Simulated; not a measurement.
**LiTaO3 (R3c, No. 161): properties by level of theory**

```tsv
level (code)	lattice constant a (Å)	lattice parameter c (Å)
LDA	5.074	13.660
PBE	5.192	13.922
PBEsol	5.140	13.771
```

The program's density-functional and Hartree–Fock values are scalar-relativistic unless marked +SOC, with PAW data made under PBE.

Computed values are for the static lattice.

The program is a first-principles code.
